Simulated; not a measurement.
Molecule: BCl₃ (charge 0, triplet). 
Geometry from a B3LYP-D3(BJ)/def2-TZVP optimisation:
```xyz
4

B      0.5880     0.2873     0.1186
Cl     1.3930    -0.9110    -0.8878
Cl    -0.6200    -0.3488     1.4641
Cl    -0.9459     1.1753    -0.6112
```
Charge 0, spin multiplicity 3.

Parts of the frozen-core correlation energy in STO-3G (hartree). Frozen orbitals: 16; correlated occupied orbitals by spin: 13 and 11; virtual: 3 and 5.

```csv
term,value
reference (HF),-1388.05397
MP2 opposite-spin,?
MP2 same-spin,?
CCSD correlation,-0.06225
(T),-0.00254
T1 diagnostic,0.010
largest doubles amplitude,?
<S^2> of the reference,2.006
```

Q: Fill in the missing entries.

A: 
- MP2 opposite-spin, value: -0.03619
- MP2 same-spin, value: -0.01058
- largest doubles amplitude, value: 0.064
